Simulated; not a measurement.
For antifluorite Na2Se, PBE-D3(BJ) (PAW) gives:

| Item | Result |
|---|---|
| lattice parameter a | 6.707 Å |
| cohesive energy | 2.91 eV/atom |

Problem. What does r²SCAN+rVV10 (plane waves, PAW) give for the same quantities?

Solution. 
- lattice constant a: 6.751 Å (increases by 0.7 %)
- cohesive energy: 2.91 eV/atom (stays essentially unchanged)

Changes are worked out from the printed values.

Unless a cell is named, each level is at its own relaxed cell (PBE-D3(BJ) 25.15, r²SCAN+rVV10 25.64 Å³/atom).

The program's density-functional and Hartree–Fock values are scalar-relativistic unless marked +SOC, with PAW data made under PBE.

The program is a quantum-chemistry and plane-wave code.
